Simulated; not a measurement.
Reaction: N2H4 (hydrazine, SMILES NN) → N2H4+ (parent SMILES NN, doublet) + e-
Each species at its own B3LYP-D3(BJ)/def2-TZVP minimum.

Total energies in hartree. UHF or UKS for unpaired electrons; spin-orbit terms are left out. Correlated methods leave the cores frozen. No relativity. The spin of H4N2+ (parent SMILES NN, doublet) was assumed, and the state is the lowest solution found for it.

```tsv
species	HF/cc-pVTZ	CCSD(T)/cc-pVTZ	HF/cc-pVQZ	CCSD(T)/cc-pVQZ	CCSDT(Q)/cc-pVTZ
1: N2H4 (hydrazine, SMILES NN)	-111.22421	-111.69834	-111.23352	-111.73574	-111.69928
2: N2H4+ (parent SMILES NN, doublet)	-110.97236	-111.40886	-110.98038	-111.44194	-111.40984
```

Q: Work out the adiabatic ionisation energy (0 K, harmonic B3LYP-D3(BJ) zero-point energies) in eV: take Hartree-Fock from cc-pVQZ, extrapolate the CCSD(T) correlation energy as X^-3 (X = 3, 4), and add CCSDT(Q) - CCSD(T) in cc-pVTZ. The further terms named in the bracket sum to -0.00155 hartree. 1 hartree = 27.211 eV.

A: 
Species 1: correlation (64·(-0.50222) - 27·(-0.47413))/37 = -0.52272; step -0.00094; E1 = -111.23352 + (-0.52272) + (-0.00094) = -111.75718
Species 2: correlation (64·(-0.46156) - 27·(-0.43650))/37 = -0.47985; step -0.00098; E2 = -110.98038 + (-0.47985) + (-0.00098) = -111.46121
-1·E1 +1·E2 -0.00155 = 0.29442 hartree = 8.01 eV. Measured: 8.10 eV (CCCBDB table in ASE). The composite differs from it by -0.09 eV; core, relativistic and spin-orbit terms are not in it.
